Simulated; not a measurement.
## Structure relaxation of TaCr

Theory: DFT PBE, scalar-relativistic, plane waves, PAW. Cutoff 420 eV, Γ-centred k mesh, Gaussian smearing, no spin polarisation in the final step.

TaCr was placed on the rock salt structure type (Fm-3m, No. 225), with Ta in place of Na, Cr in place of Cl, at a guessed volume.

```xyz
2
Lattice="0.0000 2.4341 2.4341 2.4341 0.0000 2.4341 2.4341 2.4341 0.0000" Properties=species:S:1:pos:R:3 pbc="T T T"
Ta    0.0000    0.0000    0.0000
Cr    2.4341    2.4341    2.4341
```

Cell and atoms relax at zero pressure; the relaxation can't lower the symmetry of the start. After a coarse first stage the cell is made exact in the group found at 0.06 Å.

Energies over the elements count from the elements' standard structures at the same level, with no empirical corrections.

Describe the relaxed structure.

It keeps Fm-3m (No. 225). The result has the rock salt structure. Conventional cell: a = 5.091 Å. Around Ta lie 6 Cr at 2.55 Å; around Cr lie 6 Ta at 2.55 Å.

```cif
data_structure
_symmetry_space_group_name_H-M 'Fm-3m'
_symmetry_Int_Tables_number 225
_cell_length_a 5.0905
_cell_length_b 5.0905
_cell_length_c 5.0905
_cell_angle_alpha 90.000
_cell_angle_beta 90.000
_cell_angle_gamma 90.000
_cell_volume 131.91
loop_
_atom_site_label
_atom_site_type_symbol
_atom_site_symmetry_multiplicity
_atom_site_Wyckoff_symbol
_atom_site_fract_x
_atom_site_fract_y
_atom_site_fract_z
_atom_site_occupancy
Ta1 Ta 4 a 0.00000 0.00000 0.00000 1
Cr1 Cr 4 b 0.50000 0.00000 0.00000 1
```

What are its volume, energy, density and gap?

The volume per atom is 16.49 Å³, the density is 11.73 g/cm³ and the energy over the elements is 0.99 eV/atom. The gap on the 18×18×18 mesh is 0 eV (a metal).

The final run used a 18×18×18 mesh on its 2-atom cell and 0.10 eV smearing. For metals, differences of a few meV/atom aren't resolved. Spin–orbit coupling is left out. A later test with randomly moved atoms lowered the energy by 922 meV/atom on a coarse mesh, so it isn't stable against such moves and is likely a saddle point held by symmetry.

Cost: 6 runs of about 14 core-minutes in all, on Intel Xeon 6975P-C (Granite Rapids) (shared hosts).